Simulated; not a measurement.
Breaking the B1–H2 bond in BH (multiplicity 1 held). Energies count from the point at 1.233 Å.


Restricted levels (R-, RO-) in cc, def2 and unpolarised 6-31G sets keep to the state of the molecule at rest. Active spaces are followed from rest. Full CI gives the lowest state of the spin. Curves can end on different states.

Cores are frozen in the correlated methods.

Run with Gaussian orbitals. Each number belongs to the level named beside it.

R-PBE/cc-pVTZ gives 108.64 kcal/mol for the energy at R = 4.932 Å.

Q: Predict the shift from PBE, with its sign, for: R-r2SCAN/cc-pVTZ, R-wB97X-V/cc-pVTZ, R-MP2/cc-pVTZ, R-CCSD(T)/cc-pVTZ, SC-NEVPT2 on CASSCF(4,5)/cc-pVTZ, FIC-MRCISD+Q on CASSCF(4,5)/cc-pVTZ, FCI/cc-pVTZ.

A: R-r2SCAN/cc-pVTZ 7.61; R-wB97X-V/cc-pVTZ 42.80; R-MP2/cc-pVTZ 6.82; R-CCSD(T)/cc-pVTZ -41.56; SC-NEVPT2 on CASSCF(4,5)/cc-pVTZ -28.94; FIC-MRCISD+Q on CASSCF(4,5)/cc-pVTZ -25.99; FCI/cc-pVTZ -25.34 kcal/mol. 3 of 7 lie above PBE; the widest gap is to R-wB97X-V/cc-pVTZ. R-CCSD(T) ends well below full CI here: that is a failure of restricted coupled cluster on a bond stretched this far, not the bond's true energy.

Doubts at one or more of the structures used: a restricted determinant that unrestricted orbitals would lower (R-PBE/cc-pVTZ, R-r2SCAN/cc-pVTZ, R-wB97X-V/cc-pVTZ, R-MP2/cc-pVTZ, R-CCSD(T)/cc-pVTZ); other coupled-cluster roots lie near (R-CCSD(T)/cc-pVTZ); T1 above 0.05 (R-CCSD(T)/cc-pVTZ).
